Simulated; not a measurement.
CH$_{3}$BS, SMILES `BC=S`. The species carries charge 0 and has multiplicity 1.

Cartesian coordinates in Å:
```
B 0.6778 -0.0630 0.2341
C -0.6318 0.0794 -0.5354
S -1.3877 0.0395 0.8970
H 1.2903 0.9220 0.5265
H 1.1440 -1.1533 0.3915
H -1.0926 0.1755 -1.5137
```

(1) List the harmonic frequencies (cm⁻¹, unscaled) at PBE0-D4/def2-TZVP. (An estimate is asked.)

(2) Is this a minimum?

(3) Give the ideal-gas thermochemistry at 298.15 K and 1 bar (rigid rotor, harmonic oscillator; point group Cs, symmetry number 1).

Answers

(1) The calculation gave: 262, 510, 720, 866, 907, 970, 1091, 1138, 1194, 2570, 2653, 3183.

(2) Yes, all 12 modes are real.

(3) Zero-point energy 96.1 kJ/mol; H(298) − E = 108.7 kJ/mol; entropy 267.0 J/(mol·K), of which translation 159.5, rotation 94.4, vibration 13.1; G(298) − E = 29.1 kJ/mol.

Wall times of runs on this molecule (6 atoms): PBE0-D4/def2-TZVP relaxation, 7.5 s; PBE0-D4/def2-TZVP vibrational analysis, 20 s. They ran on 2 threads of Intel Xeon 6975P-C. The hosts were shared, and the program was a development build.
